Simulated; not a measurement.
Input (PBE0/def2-TZVPD):

Input:
```yaml
crystal:
  periodic: [false, false, false]
  atoms:
    - {symbol: C, position_ang: [0.00000000, 0.00000000, 0.00000000]}
    - {symbol: F, position_ang: [0.76292155, 0.76566412, 0.76815773]}
    - {symbol: F, position_ang: [-0.78426309, -0.74930884, 0.76277441]}
    - {symbol: F, position_ang: [-0.74667016, 0.76533291, -0.78428715]}
    - {symbol: F, position_ang: [0.76801170, -0.78168819, -0.74664498]}
basis:
  gaussian:
    orbitals: def2-TZVPD
hamiltonian:
  xc: {name: PBE0}
total_charge: 1
magnetization: {spin_polarized: true, initial_magnetization: 1}
```

Output:

```
WARN dft: RAYON_NUM_THREADS=4 ignored (pool sized by the plan → 4); use --threads N
Functional definition: PBE0
integrals: 0.10 GiB planned
962 factors; their error is unknown
mean field: 1.20 GiB planned
mean field evaluation 1: about -11879.2414 eV, gradient 4.1e1 eV
mean field evaluation 2: about -11874.6069 eV, gradient 5.7e1 eV
mean field evaluation 4: about -11883.1910 eV, gradient 3.9e0 eV
mean field evaluation 8: about -11883.2324 eV, gradient 8.0e-2 eV
mean field evaluation 16: about -11883.2637 eV, gradient 3.8e-3 eV
mean field evaluation 32: about -11883.3078 eV, gradient 1.8e-4 eV
mean field evaluation 64: about -11883.2403 eV, gradient 3.3e-1 eV
mean field -11883.30778360 eV, -436.7035062520 hartree, gradient 8.8e-6 eV, S^2 0.755544; 8 other end points of the search recorded, 0 dependent functions left out
reference -11883.30781070 eV, -436.7035072479 hartree; 21, 20 occupied and 176, 177 virtual orbitals, 962 factors
Total energy: -11883.30781070 eV, -436.7035072479 hartree
```
